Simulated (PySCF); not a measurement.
Spectrum to structure. Computed with TDDFT PBE0/def2-SVPD, vertical, gas phase, core orbitals frozen in the response (PySCF). Geometries: GFN2-xTB, one conformer each.

| state | E (eV) | f |
| --- | --- | --- |
| S1 | 6.37 | 0.0000 |
| S2 | 6.65 | 0.178 |
| S3 | 7.39 | 0.0099 |
| S4 | 7.46 | 0.041 |
| S5 | 7.56 | 0.023 |
| S6 | 7.97 | 0.0065 |
| S7 | 8.08 | 0.0004 |
| S8 | 8.21 | 0.0000 |

Triplets computed (Tamm–Dancoff): 4.99, 5.13, 5.50 eV.

Orbital energies (eV): HOMO-3 -9.33, HOMO-2 -8.42, HOMO-1 -8.42, HOMO -7.66, LUMO -0.12, LUMO+1 0.90, LUMO+2 1.32.

Question: Which candidate is it?
A. `Cn1nccn1`
B. `CC=C=CCN`
C. `Cn1cccc1`

Answer: A. Its S1, at 6.37 eV, is the highest among the candidates; the nearest of the others has S1 at 5.75 eV. S1 is HOMO-2/HOMO-1→LUMO (99%). Löwdin shares by element: HOMO carbon 49% or more, nitrogen 31% or more (atoms not listed hold the other 20%); LUMO nitrogen 70%, carbon 11% or more (atoms not listed hold the other 20%). At the same level the other candidates give, for their lowest levels:
- `CC=C=CCN`: 5.62 eV (f 0.012); 5.80 eV (f 0.002); 6.36 eV (f 0.006); 6.58 eV (f 0.187); 6.75 eV (f 0.162); T1 4.52 eV; HOMO -6.67, LUMO 0.27 eV
- `Cn1cccc1`: 5.75 eV (f 0.000); 6.33 eV (f 0.130); 6.43 eV (f 0.021); 6.48 eV (f 0.024); 6.58 eV (f 0.000); T1 4.38 eV; HOMO -6.06, LUMO 0.74 eV

Orbitals of the list HOMO-3 to LUMO+2 that lie within 0.01 eV of each other are written together with a slash and their weights summed (≥ marks a lower bound); for degenerate orbitals outside that list single weights are arbitrary.

Run times: 3 timed runs behind this (TDDFT PBE0/def2-SVPD; inputs of 11 to 15 atoms) needed 18 to 26 s of wall time each, on one thread of Arm Neoverse V2 (where recorded). Some hosts were shared, so the times are rough.
